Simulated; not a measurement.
Energy landscape of CH2, singlet (an excited state: the ground state is a triplet): symmetric bend, bond length relaxed. Scanned: H-C-H angle. Other coordinates (C-H bond length) were minimised at PBE0/def2-TZVP.

RKS-PBE/cc-pVDZ = restricted PBE/cc-pVDZ run with an electronic-structure code; RKS-CAM-B3LYP/cc-pVDZ = unnamed code with restricted CAM-B3LYP/cc-pVDZ; FCI/cc-pVDZ = full CI/cc-pVDZ, frozen core.

Energies relative to the lowest point of each profile, in kJ/mol; the last columns give the error against full CI:

```tsv
a / °	RKS-PBE/cc-pVDZ	RKS-CAM-B3LYP/cc-pVDZ	FCI/cc-pVDZ	RKS-PBE/cc-pVDZ − FCI/cc-pVDZ	RKS-CAM-B3LYP/cc-pVDZ − FCI/cc-pVDZ
173.44	139.8	137.4	125.3	14.5	12.0
165.83	131.9	129.1	121.2	10.7	7.9
154.20	110.1	106.7	105.4	4.7	1.3
147.86	94.6	90.9	91.6	3.0	-0.7
139.15	71.1	67.2	68.8	2.3	-1.6
133.44	55.5	51.7	53.2	2.3	-1.5
122.07	27.4	24.3	25.1	2.3	-0.8
117.87	18.8	16.2	16.7	2.2	-0.5
109.76	6.3	4.7	4.9	1.4	-0.2
101.08	0.0	0.0	0.0	0.0	0.0
91.07	3.6	6.0	5.9	-2.3	0.1
83.90	14.2	18.7	18.4	-4.2	0.3
77.18	30.7	37.5	36.9	-6.2	0.6
67.63	65.6	76.3	75.0	-9.4	1.3
60	103.6	117.6	115.7	-12.1	1.9
```

RKS-PBE/cc-pVDZ is furthest from FCI/cc-pVDZ at 173.44 (14.5 kJ/mol, above); its mean absolute error over the points is 5.2 kJ/mol.

RKS-CAM-B3LYP/cc-pVDZ is furthest from FCI/cc-pVDZ at 173.44 (12.0 kJ/mol, above); its mean absolute error over the points is 2.0 kJ/mol.

The scan ran from 180.0 to 60.0; beyond the range shown the relaxed coordinates jump or full CI changes its symmetry label.
